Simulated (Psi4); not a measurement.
# NOF (nitrosyl fluoride): B2PLYP/def2-TZVPP (density fitting for correlation)

What is the vertical ionisation energy of NOF (nitrosyl fluoride) at B2PLYP/def2-TZVPP (density fitting for correlation)? 

The calculation is run with Psi4 1.11.

1 further run of the same task is left out (it didn't finish).

## Step 1: Starting point

NOF: 3 atoms, total charge 0, spin state singlet. As SMILES, `O=NF`. The coordinates come from a PBE0-D4/def2-TZVP relaxation.

Bond lengths: O1–N2 1.127 Å, N2–F3 1.483 Å. Angles: O1–N2–F3 110.4°.

## Step 2: A single-point energy at B2PLYP/def2-TZVPP (density fitting for correlation)

Input file calc.py:

```python
import psi4

psi4.set_memory(2200000000)
psi4.set_num_threads(1)
psi4.set_output_file('fno.out', False)

molecule = psi4.geometry("""
O      1.64094368     0.45914676     0.95382036
N      0.28143691    -0.91186844     0.05652171
F     -1.92239949     0.45274058    -1.01034207
units bohr
symmetry c1
no_reorient
no_com
""")

psi4.set_options({
    'basis': 'def2-TZVPP',
    'puream': True,
    'e_convergence': 1e-09,
    'd_convergence': 1e-08,
    'scf_type': 'pk',
    'dft_radial_points': 99,
    'dft_spherical_points': 590,
    'num_frozen_docc': 3,
})

E, wfn = psi4.energy('B2PLYP', return_wfn=True)
print('E =', round(E, 9))
```

On the command line:

```
python calc.py
```

fno.out:

```text
[...]
  Running in c1 symmetry.
[...]
  Nuclear repulsion =   66.472921806039651
[...]
  Multiplicity = 1
[...]
  Nalpha       = 12
  Nbeta        = 12
[...]
    Number of basis functions: 93
[...]
   @RKS iter   1:  -229.38852758630480   -4.68550e-01   4.75125e-03 ADIIS/DIIS
[...]
   @RKS iter  12:  -229.45057298253698   -3.97904e-13   2.00425e-09 DIIS
[...]
    Orbital Energies [Eh]
    ---------------------
    Doubly Occupied:
       1A    -25.365121     2A    -19.895567     3A    -15.107319
       4A     -1.486355     5A     -1.336307     6A     -0.835843
       7A     -0.689402     8A     -0.654316     9A     -0.648430
      10A     -0.503198    11A     -0.499943    12A     -0.418646
[...]
  @RKS Final Energy:  -229.45057298253698
   => Energetics <=
    Nuclear Repulsion Energy =             66.4729218060396505
    One-Electron Energy =                -448.0771894735071896
    Two-Electron Energy =                 164.5099604164693687
    DFT Exchange-Correlation Energy =     -12.3562657315388407
    Empirical Dispersion Energy =           0.0000000000000000
    VV10 Nonlocal Energy =                  0.0000000000000000
    Total Energy =                       -229.4505729825369826
[...]
 Multipole Moments:
 ------------------------------------------------------------------------------------
     Multipole            Electronic (a.u.)      Nuclear  (a.u.)        Total (a.u.)
 ------------------------------------------------------------------------------------
 L = 1.  Multiply by 2.5417464519 to convert [e a0] to [Debye]
 Dipole X            :          2.7055839           -2.2039876            0.5015963
 Dipole Y            :         -1.5715624            1.3647602           -0.2068022
 Dipole Z            :          1.3209010           -1.0668638            0.2540372
 Magnitude           :                                                    0.5990834
[...]
```

On the terminal:

```text
E = -229.68124662
```

Wall time 20 s (1 thread of Intel Xeon at 2.50GHz (Skylake/Cascade Lake), shared host); peak memory 0.74 GiB.

## Step 3: The doublet cation

Input file fno.xyz:

```xyz
3
FNO
O      0.868350     0.242970     0.504740
N      0.148930    -0.482540     0.029910
F     -1.017290     0.239580    -0.534650
```

Input file job.py:

```python
import psi4

psi4.set_memory(2200000000)
psi4.set_num_threads(1)
psi4.core.set_output_file('output.dat', False)

with open('fno.xyz') as f:
    atoms = ''.join(f.readlines()[2:])
m = psi4.geometry('1 2\n' + atoms + 'symmetry c1\nno_reorient\nno_com')

options = {'reference': 'uks', 'puream': True, 'e_convergence': 1e-09, 'd_convergence': 1e-08, 'scf_type': 'pk', 'dft_radial_points': 99, 'dft_spherical_points': 590, 'num_frozen_docc': 3, 'maxiter': 100}
psi4.set_options(options)

result, w = psi4.energy('b2plyp/def2-TZVPP', molecule=m, return_wfn=True)
print('E =', round(result, 9))
```

On the command line:

```
python job.py
```

output.dat:

```text
[...]
  Running in c1 symmetry.
[...]
  Nuclear repulsion =   66.472921694977657
[...]
  Multiplicity = 2
[...]
  Nalpha       = 12
  Nbeta        = 11
[...]
    Number of basis functions: 93
[...]
   @UKS iter   1:  -228.85470409259909    6.52740e-02   5.45556e-03 ADIIS/DIIS
[...]
   @UKS iter  21:  -228.98457728252242   -1.02887e-11   9.25157e-09 DIIS
[...]
   @S^2 Observed:                8.075795311E-01
[...]
    Orbital Energies [Eh]
    ---------------------
    Alpha Occupied:
       1A    -25.795570     2A    -20.339431     3A    -15.501281
       4A     -1.886152     5A     -1.749787     6A     -1.227150
       7A     -1.098318     8A     -1.048797     9A     -1.025224
      10A     -0.893036    11A     -0.892508    12A     -0.853133
    Alpha Virtual:
      13A     -0.421268    14A     -0.301758    15A     -0.047421
      16A      0.024202    17A      0.067984    18A      0.073039
      19A      0.162138    20A      0.224989    21A      0.243076
      22A      0.243128    23A      0.320953    24A      0.357014
      25A      0.427470    26A      0.476655    27A      0.632846
[...]
  @UKS Final Energy:  -228.98457728252242
   => Energetics <=
    Nuclear Repulsion Energy =             66.4729216949776571
    One-Electron Energy =                -438.8026966676501956
    Two-Electron Energy =                 155.4882298663526399
    DFT Exchange-Correlation Energy =     -12.1430321762025084
    Empirical Dispersion Energy =           0.0000000000000000
    VV10 Nonlocal Energy =                  0.0000000000000000
    Total Energy =                       -228.9845772825224230
[...]
 Multipole Moments:
 ------------------------------------------------------------------------------------
     Multipole            Electronic (a.u.)      Nuclear  (a.u.)        Total (a.u.)
 ------------------------------------------------------------------------------------
 L = 1.  Multiply by 2.5417464519 to convert [e a0] to [Debye]
 Dipole X            :          2.6639052           -2.2039876            0.4599176
 Dipole Y            :         -1.5707046            1.3647602           -0.2059444
 Dipole Z            :          1.2980307           -1.0668638            0.2311669
 Magnitude           :                                                    0.5544145
[...]
```

The script printed:

```text
E = -229.202130742
```

Wall time 44 s (1 thread of Intel Xeon at 2.50GHz (Skylake/Cascade Lake), shared host); peak memory 0.74 GiB.

## Step 4: What came out

Level: B2PLYP/def2-TZVPP (density fitting for correlation), 3 core orbitals frozen.

| quantity | value |
| --- | --- |
| singlet NOF: total energy | -229.68125 Eh |
| singlet NOF: HOMO energy (SCF part's orbitals) | -11.39 eV |
| singlet NOF: LUMO energy (SCF part's orbitals) | -1.52 eV |
| singlet NOF: HOMO–LUMO gap (SCF part's orbitals) | 9.88 eV |
| doublet cation: total energy | -229.20213 Eh |
| doublet cation: HOMO energy (SCF part's orbitals) (highest over α and β) | -23.21 eV |
| doublet cation: LUMO energy (SCF part's orbitals) (lowest over α and β) | -14.01 eV |
| doublet cation: ⟨S²⟩ | 0.808 |
| vertical ionisation energy (to the doublet cation) | 13.037 eV |

**Reading.** Removing an electron at fixed nuclei costs 13.04 eV (301 kcal/mol). The negative HOMO energy of the first species, 11.39 eV, lies 1.65 eV below that difference.
